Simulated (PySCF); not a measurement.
Species: C3H7NO2.
Bonds: C1–C2, C2–C3, C2–N4, N4–O5 (double), N4–O6. Hydrogens: H7, H8, H9 on C1; H10 on C2; H11, H12, H13 on C3.

Theory: PBE0-D3(BJ)/def2-SVP geometry optimisation, gas phase (PySCF 2.14.0).

Question: List the bond lengths, angles and torsions at this level.

Answer: 
```csv
bond,length (Å)
"C1–C2, C2–C3",1.516
C2–N4,1.512
"N4=O5, N4–O6",1.209
C1–H7 and 5 like bonds,1.099
C2–H10,1.098
```

Bonds in one row agree within 0.01 Å and their mean is given. A selection of angles:
```csv
angle,degrees
C2–C1–H7,110.3
C2–C1–H8,111.4
H7–C1–H8,108.7
H8–C1–H9,108.1
C1–C2–C3,113.6
C1–C2–N4,109.0
C1–C2–H10,111.3
C3–C2–N4,107.8
N4–C2–H10,103.6
C2–N4–O5,117.3
O5–N4–O6,125.7
```

Dihedral angles: C1–C2–N4–O5 -126° (anticlinal). The mirror-image conformer, all signs reversed, is as good.

N4 (nitro nitrogen) is planar (angles 125.7°, 117.3° and 116.9°, sum 360.0°, 0.01 Å off the plane of its three neighbours). Of the pairs four or more bonds apart, O6···H7 is among the closest relative to their van der Waals radii: 2.58 Å, 95 % of the sum of Bondi's values.

Point group: near Cs, missed by 0.26 Å at most; the miss may be what the optimiser left on a soft mode. Not checked by PBE0-D3(BJ)/def2-SVP frequencies. The numbers are those of one conformer.

The PBE0-D3(BJ)/def2-SVP geometry optimisation behind this (13 atoms in its input) took 36 s of wall time on one thread of Arm Neoverse V1, with a peak memory of 0.51 GiB. The host was shared with other jobs.
